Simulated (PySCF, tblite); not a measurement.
# H9O4+, an ion with solvent molecules as drawn: NMR shifts, interaction energy, spin-spin couplings and core binding energies, part 3 of 4

tblite 0.8.0 and PySCF 2.14.0. Atoms count from 0, parts from 1.

## (6) Counterpoise and decomposition: PBE0-D3(BJ)/def2-TZVPD

The job: settings as JSON, then the geometry in Å.

```
{"job": {"kind": "inter", "xc": "PBE0", "basis": "def2-TZVPD", "disp": "d3bj"}, "charge": 1, "multiplicity": 1, "parts": [{"atoms": "0-3", "charge": 1, "multiplicity": 1}, {"atoms": "4-6", "charge": 0, "multiplicity": 1}, {"atoms": "7-9", "charge": 0, "multiplicity": 1}, {"atoms": "10-12", "charge": 0, "multiplicity": 1}]}
O      0.951087    -0.191818    -0.111053
H     -0.242750     0.679631    -0.440255
H      0.991661    -1.150766    -0.041578
H      1.831511     0.154270     0.067296
O     -1.000133     1.319955    -0.653455
H     -1.309749     1.316461    -1.618384
H     -1.738148     1.366511     0.040461
O     -1.729463     1.402980    -3.078956
H     -2.154883     0.729381    -3.618817
H     -1.594233     2.180388    -3.630456
O     -2.811125     1.531046     1.099276
H     -3.499619     0.908453     1.353092
H     -2.911668     2.319190     1.642869
```

Level: PBE0-D3(BJ)/def2-TZVPD interaction energy, counterpoise and uncorrected, gas phase.

Log:

```text
part 1, own basis, geometry of the cluster
coarse grid: 2952 points
cycle   1  E = -76.5170071390  dE =  2.788e-01  |g| = 4.479e-01  |ddm| = 1.001e+00
cycle   2  E = -76.4699635608  dE =  4.704e-02  |g| = 6.967e-01  |ddm| = 4.646e-01
cycle   3  E = -76.5573973524  dE = -8.743e-02  |g| = 3.077e-02  |ddm| = 2.730e-01
cycle   4  E = -76.5576077920  dE = -2.104e-04  |g| = 3.015e-03  |ddm| = 1.764e-02
cycle   5  E = -76.5576095985  dE = -1.806e-06  |g| = 2.268e-04  |ddm| = 1.396e-03
final grid: 27328 points
cycle   6  E = -76.5551543901  dE = -1.622e-05  |g| = 8.303e-04  |ddm| = 8.204e-03
cycle   7  E = -76.5551544529  dE = -6.282e-08  |g| = 4.318e-04  |ddm| = 5.715e-04
cycle   8  E = -76.5551544638  dE = -1.085e-08  |g| = 3.647e-04  |ddm| = 2.978e-04
cycle   9  E = -76.5551544863  dE = -2.256e-08  |g| = 1.172e-05  |ddm| = 1.325e-04
cycle  10  E = -76.5551544863  dE = -2.856e-11  |g| = 2.700e-06  |ddm| = 7.127e-06
converged SCF energy = -76.5551544863

part 2, own basis, geometry of the cluster
coarse grid: 2328 points
cycle   1  E = -76.2943229178  dE = -6.572e-02  |g| = 6.551e-01  |ddm| = 8.818e-01
cycle   2  E = -76.1534228061  dE =  1.409e-01  |g| = 1.090e+00  |ddm| = 7.562e-01
cycle   3  E = -76.3736172491  dE = -2.202e-01  |g| = 3.396e-02  |ddm| = 4.646e-01
cycle   4  E = -76.3738375831  dE = -2.203e-04  |g| = 6.473e-03  |ddm| = 1.744e-02
cycle   5  E = -76.3738438222  dE = -6.239e-06  |g| = 8.815e-04  |ddm| = 2.542e-03
final grid: 21952 points
cycle   6  E = -76.3725160684  dE = -2.129e-05  |g| = 4.900e-03  |ddm| = 9.631e-03
cycle   7  E = -76.3725109165  dE =  5.152e-06  |g| = 7.220e-03  |ddm| = 4.668e-03
cycle   8  E = -76.3725196621  dE = -8.746e-06  |g| = 3.202e-04  |ddm| = 3.001e-03
cycle   9  E = -76.3725196797  dE = -1.760e-08  |g| = 2.665e-05  |ddm| = 1.293e-04
cycle  10  E = -76.3725196798  dE = -1.336e-10  |g| = 3.591e-06  |ddm| = 1.384e-05
converged SCF energy = -76.3725196798

part 3, own basis, geometry of the cluster
coarse grid: 2328 points
cycle   1  E = -76.3042347493  dE = -8.451e-03  |g| = 6.576e-01  |ddm| = 9.011e-01
cycle   2  E = -76.1877490834  dE =  1.165e-01  |g| = 1.037e+00  |ddm| = 7.257e-01
cycle   3  E = -76.3818618634  dE = -1.941e-01  |g| = 3.159e-02  |ddm| = 4.389e-01
cycle   4  E = -76.3820478239  dE = -1.860e-04  |g| = 5.848e-03  |ddm| = 1.619e-02
cycle   5  E = -76.3820529143  dE = -5.090e-06  |g| = 7.803e-04  |ddm| = 2.472e-03
final grid: 21952 points
cycle   6  E = -76.3806722573  dE = -1.485e-05  |g| = 3.164e-03  |ddm| = 8.000e-03
cycle   7  E = -76.3806706707  dE =  1.587e-06  |g| = 4.289e-03  |ddm| = 2.907e-03
cycle   8  E = -76.3806736929  dE = -3.022e-06  |g| = 2.674e-04  |ddm| = 1.791e-03
cycle   9  E = -76.3806737048  dE = -1.194e-08  |g| = 2.288e-05  |ddm| = 1.094e-04
cycle  10  E = -76.3806737049  dE = -9.979e-11  |g| = 3.176e-06  |ddm| = 1.297e-05
converged SCF energy = -76.3806737049

part 4, own basis, geometry of the cluster
coarse grid: 2328 points
cycle   1  E = -76.3043424864  dE = -8.431e-03  |g| = 6.576e-01  |ddm| = 9.008e-01
cycle   2  E = -76.1878968604  dE =  1.164e-01  |g| = 1.036e+00  |ddm| = 7.256e-01
cycle   3  E = -76.3819680017  dE = -1.941e-01  |g| = 3.157e-02  |ddm| = 4.389e-01
cycle   4  E = -76.3821537039  dE = -1.857e-04  |g| = 5.846e-03  |ddm| = 1.618e-02
cycle   5  E = -76.3821587910  dE = -5.087e-06  |g| = 7.800e-04  |ddm| = 2.468e-03
final grid: 21952 points
cycle   6  E = -76.3806717467  dE = -1.487e-05  |g| = 3.164e-03  |ddm| = 8.849e-03
cycle   7  E = -76.3806701662  dE =  1.581e-06  |g| = 4.288e-03  |ddm| = 2.944e-03
cycle   8  E = -76.3806731878  dE = -3.022e-06  |g| = 2.691e-04  |ddm| = 1.790e-03
cycle   9  E = -76.3806731999  dE = -1.204e-08  |g| = 2.431e-05  |ddm| = 1.109e-04
cycle  10  E = -76.3806732000  dE = -1.132e-10  |g| = 3.135e-06  |ddm| = 1.420e-05
converged SCF energy = -76.3806732000

part 1, own basis, relaxed alone
coarse grid: 2952 points
cycle   1  E = -76.6400149242  dE =  3.689e-01  |g| = 3.360e-01  |ddm| = 1.016e+00
cycle   2  E = -76.6419998122  dE = -1.985e-03  |g| = 3.294e-01  |ddm| = 2.490e-01
cycle   3  E = -76.6585830837  dE = -1.658e-02  |g| = 5.372e-02  |ddm| = 1.346e-01
cycle   4  E = -76.6590360313  dE = -4.529e-04  |g| = 5.067e-03  |ddm| = 2.173e-02
cycle   5  E = -76.6590397654  dE = -3.734e-06  |g| = 2.376e-04  |ddm| = 1.797e-03
final grid: 27328 points
cycle   6  E = -76.6553025523  dE = -2.408e-05  |g| = 1.000e-03  |ddm| = 8.970e-03
cycle   7  E = -76.6553026639  dE = -1.116e-07  |g| = 2.843e-04  |ddm| = 5.839e-04
cycle   8  E = -76.6553026708  dE = -6.967e-09  |g| = 1.825e-04  |ddm| = 1.555e-04
cycle   9  E = -76.6553026756  dE = -4.826e-09  |g| = 4.752e-05  |ddm| = 8.028e-05
cycle  10  E = -76.6553026760  dE = -3.559e-10  |g| = 2.692e-06  |ddm| = 1.785e-05
converged SCF energy = -76.6553026760

part 2, own basis, relaxed alone
coarse grid: 2328 points
cycle   1  E = -76.3044352428  dE = -5.298e-03  |g| = 6.571e-01  |ddm| = 9.011e-01
cycle   2  E = -76.1882143833  dE =  1.162e-01  |g| = 1.036e+00  |ddm| = 7.256e-01
cycle   3  E = -76.3820367804  dE = -1.938e-01  |g| = 3.132e-02  |ddm| = 4.396e-01
cycle   4  E = -76.3822190811  dE = -1.823e-04  |g| = 5.864e-03  |ddm| = 1.606e-02
cycle   5  E = -76.3822242202  dE = -5.139e-06  |g| = 7.850e-04  |ddm| = 2.507e-03
final grid: 21952 points
cycle   6  E = -76.3808945035  dE = -1.508e-05  |g| = 3.439e-03  |ddm| = 9.321e-03
cycle   7  E = -76.3808925500  dE =  1.954e-06  |g| = 4.738e-03  |ddm| = 3.311e-03
cycle   8  E = -76.3808962443  dE = -3.694e-06  |g| = 2.522e-04  |ddm| = 1.959e-03
cycle   9  E = -76.3808962550  dE = -1.064e-08  |g| = 2.401e-05  |ddm| = 1.102e-04
cycle  10  E = -76.3808962551  dE = -1.122e-10  |g| = 3.287e-06  |ddm| = 1.515e-05
converged SCF energy = -76.3808962551

part 3, own basis, relaxed alone: E = -76.3808962551 (as before)

part 4, own basis, relaxed alone: E = -76.3808962551 (as before)

cluster
final grid: 93184 points
cycle   1  E = -305.9113524332  dE = -2.560e-01  |g| = 2.279e-01  |ddm| = 1.238e+00
cycle   2  E = -305.9199559374  dE = -8.604e-03  |g| = 1.474e-01  |ddm| = 3.258e-01
cycle   3  E = -305.9235696537  dE = -3.614e-03  |g| = 5.022e-02  |ddm| = 1.010e-01
cycle   4  E = -305.9239508051  dE = -3.812e-04  |g| = 1.006e-02  |ddm| = 2.355e-02
cycle   5  E = -305.9239667164  dE = -1.591e-05  |g| = 3.495e-03  |ddm| = 7.234e-03
cycle   6  E = -305.9239685414  dE = -1.825e-06  |g| = 1.007e-03  |ddm| = 1.918e-03
cycle   7  E = -305.9239687070  dE = -1.656e-07  |g| = 9.455e-05  |ddm| = 5.192e-04
cycle   8  E = -305.9239687080  dE = -1.049e-09  |g| = 6.104e-05  |ddm| = 9.390e-05
cycle   9  E = -305.9239687086  dE = -5.961e-10  |g| = 8.603e-06  |ddm| = 2.976e-05
converged SCF energy = -305.9239687086

part 1 in the basis of the cluster
final grid: 93184 points
cycle   1  E = -76.5554812668  dE = -3.317e-04  |g| = 1.523e-03  |ddm| = 4.908e-01
cycle   2  E = -76.5554817583  dE = -4.915e-07  |g| = 3.317e-04  |ddm| = 2.228e-02
cycle   3  E = -76.5554817432  dE =  1.513e-08  |g| = 4.693e-04  |ddm| = 1.177e-03
cycle   4  E = -76.5554817820  dE = -3.883e-08  |g| = 3.486e-05  |ddm| = 1.990e-04
cycle   5  E = -76.5554817823  dE = -2.650e-10  |g| = 2.269e-06  |ddm| = 2.235e-05
converged SCF energy = -76.5554817823

part 2 in the basis of the cluster
final grid: 93184 points
cycle   1  E = -76.3727803164  dE = -2.651e-04  |g| = 1.425e-03  |ddm| = 4.475e-01
cycle   2  E = -76.3727810700  dE = -7.536e-07  |g| = 4.604e-04  |ddm| = 2.798e-02
cycle   3  E = -76.3727810560  dE =  1.403e-08  |g| = 5.676e-04  |ddm| = 2.163e-03
cycle   4  E = -76.3727811104  dE = -5.440e-08  |g| = 3.855e-05  |ddm| = 3.822e-04
cycle   5  E = -76.3727811107  dE = -2.438e-10  |g| = 1.330e-06  |ddm| = 6.281e-05
converged SCF energy = -76.3727811107

part 3 in the basis of the cluster
final grid: 93184 points
cycle   1  E = -76.3807835285  dE = -1.101e-04  |g| = 1.018e-03  |ddm| = 2.664e-01
cycle   2  E = -76.3807839405  dE = -4.121e-07  |g| = 4.842e-04  |ddm| = 1.360e-02
cycle   3  E = -76.3807839505  dE = -9.958e-09  |g| = 4.387e-04  |ddm| = 9.210e-04
cycle   4  E = -76.3807839824  dE = -3.190e-08  |g| = 2.576e-05  |ddm| = 2.833e-04
cycle   5  E = -76.3807839825  dE = -1.105e-10  |g| = 8.412e-07  |ddm| = 1.797e-05
converged SCF energy = -76.3807839825

part 4 in the basis of the cluster
final grid: 93184 points
cycle   1  E = -76.3807841333  dE = -1.104e-04  |g| = 1.020e-03  |ddm| = 2.670e-01
cycle   2  E = -76.3807845463  dE = -4.130e-07  |g| = 4.872e-04  |ddm| = 1.363e-02
cycle   3  E = -76.3807845565  dE = -1.023e-08  |g| = 4.402e-04  |ddm| = 9.233e-04
cycle   4  E = -76.3807845886  dE = -3.211e-08  |g| = 2.575e-05  |ddm| = 2.850e-04
cycle   5  E = -76.3807845887  dE = -1.106e-10  |g| = 8.439e-07  |ddm| = 1.796e-05
converged SCF energy = -76.3807845887

Interaction energy (kcal/mol)
  counterpoise     -148.417
  uncorrected      -148.931
  dispersion part    -1.493
  deformation        68.314
  binding           -80.103

Decomposition of the uncorrected value (kcal/mol)
  electrostatic     -91.468
  Pauli             112.581
  orbital          -168.550
  dispersion         -1.493

Charge of each part in the cluster: 0.725 0.065 0.104 0.106
```

It took 31 s on 1 thread of Arm Neoverse V2, shared host; peak memory 0.78 GiB.

Counterpoise interaction energy: -148.4 kcal/mol.

At this geometry H1 has moved to O4 of another part (1.01 Å), so this energy is mostly that of cutting a chemical bond between strained fragments, not an intermolecular interaction.

## (7) Interaction energy: MP2/def2-TZVPD

The job: settings as JSON, then the geometry in Å.

```
{"job": {"kind": "inter", "xc": "MP2", "basis": "def2-TZVPD"}, "charge": 1, "multiplicity": 1, "parts": [{"atoms": "0-3", "charge": 1, "multiplicity": 1}, {"atoms": "4-6", "charge": 0, "multiplicity": 1}, {"atoms": "7-9", "charge": 0, "multiplicity": 1}, {"atoms": "10-12", "charge": 0, "multiplicity": 1}]}
O      0.951087    -0.191818    -0.111053
H     -0.242750     0.679631    -0.440255
H      0.991661    -1.150766    -0.041578
H      1.831511     0.154270     0.067296
O     -1.000133     1.319955    -0.653455
H     -1.309749     1.316461    -1.618384
H     -1.738148     1.366511     0.040461
O     -1.729463     1.402980    -3.078956
H     -2.154883     0.729381    -3.618817
H     -1.594233     2.180388    -3.630456
O     -2.811125     1.531046     1.099276
H     -3.499619     0.908453     1.353092
H     -2.911668     2.319190     1.642869
```

Level: MP2/def2-TZVPD interaction energy, counterpoise and uncorrected, gas phase.

Log:

```text
part 1, own basis, geometry of the cluster
final grid: 27328 points
cycle   1  E = -76.2086574658  dE =  1.062e-01  |g| = 2.626e-01  |ddm| = 9.786e-01
cycle   2  E = -76.2258650015  dE = -1.721e-02  |g| = 8.346e-02  |ddm| = 1.917e-01
cycle   3  E = -76.2273880112  dE = -1.523e-03  |g| = 3.847e-02  |ddm| = 5.388e-02
cycle   4  E = -76.2277548368  dE = -3.668e-04  |g| = 8.080e-03  |ddm| = 2.408e-02
cycle   5  E = -76.2277817070  dE = -2.687e-05  |g| = 1.489e-03  |ddm| = 6.650e-03
cycle   6  E = -76.2277831879  dE = -1.481e-06  |g| = 2.864e-04  |ddm| = 1.976e-03
cycle   7  E = -76.2277832363  dE = -4.833e-08  |g| = 4.936e-05  |ddm| = 3.938e-04
cycle   8  E = -76.2277832376  dE = -1.351e-09  |g| = 5.872e-06  |ddm| = 6.546e-05
cycle   9  E = -76.2277832376  dE = -1.430e-11  |g| = 8.806e-07  |ddm| = 8.579e-06
converged SCF energy = -76.2277832376

part 2, own basis, geometry of the cluster
final grid: 21952 points
cycle   1  E = -76.0121532757  dE = -2.467e-01  |g| = 4.366e-01  |ddm| = 8.615e-01
cycle   2  E = -76.0367600589  dE = -2.461e-02  |g| = 2.758e-01  |ddm| = 3.115e-01
cycle   3  E = -76.0488983159  dE = -1.214e-02  |g| = 2.588e-02  |ddm| = 1.097e-01
cycle   4  E = -76.0490784523  dE = -1.801e-04  |g| = 6.305e-03  |ddm| = 1.684e-02
cycle   5  E = -76.0490973403  dE = -1.889e-05  |g| = 1.451e-03  |ddm| = 5.915e-03
cycle   6  E = -76.0490988761  dE = -1.536e-06  |g| = 2.895e-04  |ddm| = 1.983e-03
cycle   7  E = -76.0490989487  dE = -7.254e-08  |g| = 4.840e-05  |ddm| = 4.821e-04
cycle   8  E = -76.0490989505  dE = -1.865e-09  |g| = 8.894e-06  |ddm| = 7.022e-05
cycle   9  E = -76.0490989506  dE = -5.892e-11  |g| = 2.155e-06  |ddm| = 1.351e-05
converged SCF energy = -76.0490989506

part 3, own basis, geometry of the cluster
final grid: 21952 points
cycle   1  E = -76.0250068245  dE = -1.526e-01  |g| = 4.352e-01  |ddm| = 8.773e-01
cycle   2  E = -76.0501859058  dE = -2.518e-02  |g| = 2.587e-01  |ddm| = 2.973e-01
cycle   3  E = -76.0606394984  dE = -1.045e-02  |g| = 2.574e-02  |ddm| = 1.021e-01
cycle   4  E = -76.0607956390  dE = -1.561e-04  |g| = 5.611e-03  |ddm| = 1.547e-02
cycle   5  E = -76.0608094285  dE = -1.379e-05  |g| = 1.152e-03  |ddm| = 5.234e-03
cycle   6  E = -76.0608102772  dE = -8.487e-07  |g| = 2.166e-04  |ddm| = 1.609e-03
cycle   7  E = -76.0608103124  dE = -3.516e-08  |g| = 3.387e-05  |ddm| = 3.605e-04
cycle   8  E = -76.0608103131  dE = -7.363e-10  |g| = 4.571e-06  |ddm| = 4.041e-05
converged SCF energy = -76.0608103131

part 4, own basis, geometry of the cluster
final grid: 21952 points
cycle   1  E = -76.0250108964  dE = -1.525e-01  |g| = 4.352e-01  |ddm| = 8.773e-01
cycle   2  E = -76.0501895122  dE = -2.518e-02  |g| = 2.587e-01  |ddm| = 2.973e-01
cycle   3  E = -76.0606419195  dE = -1.045e-02  |g| = 2.574e-02  |ddm| = 1.020e-01
cycle   4  E = -76.0607980420  dE = -1.561e-04  |g| = 5.610e-03  |ddm| = 1.547e-02
cycle   5  E = -76.0608118271  dE = -1.379e-05  |g| = 1.151e-03  |ddm| = 5.233e-03
cycle   6  E = -76.0608126753  dE = -8.482e-07  |g| = 2.165e-04  |ddm| = 1.608e-03
cycle   7  E = -76.0608127105  dE = -3.514e-08  |g| = 3.387e-05  |ddm| = 3.604e-04
cycle   8  E = -76.0608127112  dE = -7.357e-10  |g| = 4.571e-06  |ddm| = 4.041e-05
converged SCF energy = -76.0608127112

part 1, own basis, relaxed alone
final grid: 27328 points
cycle   1  E = -76.3143331136  dE =  3.313e-01  |g| = 3.009e-01  |ddm| = 9.961e-01
cycle   2  E = -76.3382583282  dE = -2.393e-02  |g| = 7.512e-02  |ddm| = 1.847e-01
cycle   3  E = -76.3392859258  dE = -1.028e-03  |g| = 2.938e-02  |ddm| = 6.158e-02
cycle   4  E = -76.3394401548  dE = -1.542e-04  |g| = 6.357e-03  |ddm| = 1.443e-02
cycle   5  E = -76.3394520548  dE = -1.190e-05  |g| = 1.530e-03  |ddm| = 4.485e-03
cycle   6  E = -76.3394529879  dE = -9.332e-07  |g| = 2.259e-04  |ddm| = 1.577e-03
cycle   7  E = -76.3394530167  dE = -2.878e-08  |g| = 3.841e-05  |ddm| = 3.681e-04
cycle   8  E = -76.3394530176  dE = -8.539e-10  |g| = 5.805e-06  |ddm| = 4.945e-05
converged SCF energy = -76.3394530176

part 2, own basis, relaxed alone
final grid: 21952 points
cycle   1  E = -76.0248949006  dE = -1.467e-01  |g| = 4.364e-01  |ddm| = 8.776e-01
cycle   2  E = -76.0503809167  dE = -2.549e-02  |g| = 2.594e-01  |ddm| = 2.972e-01
cycle   3  E = -76.0608898683  dE = -1.051e-02  |g| = 2.594e-02  |ddm| = 1.025e-01
cycle   4  E = -76.0610472260  dE = -1.574e-04  |g| = 5.694e-03  |ddm| = 1.523e-02
cycle   5  E = -76.0610615933  dE = -1.437e-05  |g| = 1.176e-03  |ddm| = 5.302e-03
cycle   6  E = -76.0610624830  dE = -8.897e-07  |g| = 2.235e-04  |ddm| = 1.658e-03
cycle   7  E = -76.0610625197  dE = -3.670e-08  |g| = 3.304e-05  |ddm| = 3.733e-04
cycle   8  E = -76.0610625204  dE = -6.655e-10  |g| = 4.159e-06  |ddm| = 3.886e-05
converged SCF energy = -76.0610625204

part 3, own basis, relaxed alone: E = -76.0610625204 (as before)

part 4, own basis, relaxed alone: E = -76.0610625204 (as before)

cluster
final grid: 9928 points
cycle   1  E = -304.6071463438  dE = -2.293e-01  |g| = 2.261e-01  |ddm| = 9.471e-01
cycle   2  E = -304.6277168294  dE = -2.057e-02  |g| = 8.510e-02  |ddm| = 2.971e-01
cycle   3  E = -304.6308651857  dE = -3.148e-03  |g| = 3.813e-02  |ddm| = 1.229e-01
cycle   4  E = -304.6313655121  dE = -5.003e-04  |g| = 9.040e-03  |ddm| = 5.080e-02
cycle   5  E = -304.6313917842  dE = -2.627e-05  |g| = 1.896e-03  |ddm| = 1.041e-02
cycle   6  E = -304.6313933330  dE = -1.549e-06  |g| = 6.032e-04  |ddm| = 2.702e-03
cycle   7  E = -304.6313934204  dE = -8.739e-08  |g| = 1.608e-04  |ddm| = 4.842e-04
cycle   8  E = -304.6313934297  dE = -9.319e-09  |g| = 2.706e-05  |ddm| = 2.346e-04
cycle   9  E = -304.6313934301  dE = -3.818e-10  |g| = 6.069e-06  |ddm| = 4.614e-05
converged SCF energy = -304.6313934301

part 1 in the basis of the cluster
final grid: 9928 points
cycle   1  E = -76.2281107117  dE = -3.281e-04  |g| = 3.689e-03  |ddm| = 4.727e-01
cycle   2  E = -76.2281143022  dE = -3.590e-06  |g| = 4.438e-04  |ddm| = 6.128e-02
cycle   3  E = -76.2281143760  dE = -7.382e-08  |g| = 4.392e-05  |ddm| = 9.197e-03
cycle   4  E = -76.2281143771  dE = -1.051e-09  |g| = 2.004e-05  |ddm| = 4.415e-04
cycle   5  E = -76.2281143772  dE = -9.911e-11  |g| = 5.781e-06  |ddm| = 1.843e-05
converged SCF energy = -76.2281143772

part 2 in the basis of the cluster
final grid: 9928 points
cycle   1  E = -76.0493310404  dE = -2.326e-04  |g| = 3.496e-03  |ddm| = 3.838e-01
cycle   2  E = -76.0493356224  dE = -4.582e-06  |g| = 5.958e-04  |ddm| = 6.269e-02
cycle   3  E = -76.0493358067  dE = -1.843e-07  |g| = 6.915e-05  |ddm| = 1.327e-02
cycle   4  E = -76.0493358087  dE = -1.965e-09  |g| = 3.597e-05  |ddm| = 9.367e-04
cycle   5  E = -76.0493358089  dE = -2.298e-10  |g| = 4.795e-06  |ddm| = 9.767e-05
converged SCF energy = -76.0493358089

part 3 in the basis of the cluster
final grid: 9928 points
cycle   1  E = -76.0608989996  dE = -8.734e-05  |g| = 2.347e-03  |ddm| = 2.384e-01
cycle   2  E = -76.0609014790  dE = -2.479e-06  |g| = 4.536e-04  |ddm| = 3.585e-02
cycle   3  E = -76.0609015838  dE = -1.048e-07  |g| = 7.533e-05  |ddm| = 7.389e-03
cycle   4  E = -76.0609015850  dE = -1.154e-09  |g| = 2.895e-05  |ddm| = 1.614e-04
cycle   5  E = -76.0609015852  dE = -1.944e-10  |g| = 4.086e-06  |ddm| = 6.283e-05
converged SCF energy = -76.0609015852

part 4 in the basis of the cluster
final grid: 9928 points
cycle   1  E = -76.0609015679  dE = -8.751e-05  |g| = 2.351e-03  |ddm| = 2.390e-01
cycle   2  E = -76.0609040539  dE = -2.486e-06  |g| = 4.544e-04  |ddm| = 3.598e-02
cycle   3  E = -76.0609041590  dE = -1.051e-07  |g| = 7.527e-05  |ddm| = 7.420e-03
cycle   4  E = -76.0609041602  dE = -1.153e-09  |g| = 2.899e-05  |ddm| = 1.620e-04
cycle   5  E = -76.0609041604  dE = -1.940e-10  |g| = 4.090e-06  |ddm| = 6.283e-05
converged SCF energy = -76.0609041604

Interaction energy (kcal/mol)
  counterpoise     -141.911
  uncorrected      -145.316
  dispersion part     0.000
  deformation        67.947
  binding           -73.964

Decomposition of the uncorrected value (kcal/mol)
  electrostatic     -96.965
  Pauli             109.951
  orbital          -159.124
  dispersion          0.000
  correlation         0.822

Charge of each part in the cluster: 0.758 0.065 0.088 0.089
```

It took 8.1 s on 1 thread of Arm Neoverse V2, shared host; peak memory 0.57 GiB.

In short: -141.9 kcal/mol with counterpoise, basis-set superposition error 3.41.

At this geometry H1 has moved to O4 of another part (1.01 Å), so this energy is mostly that of cutting a chemical bond between strained fragments, not an intermolecular interaction.

(Part 3 of 4 ends here.)
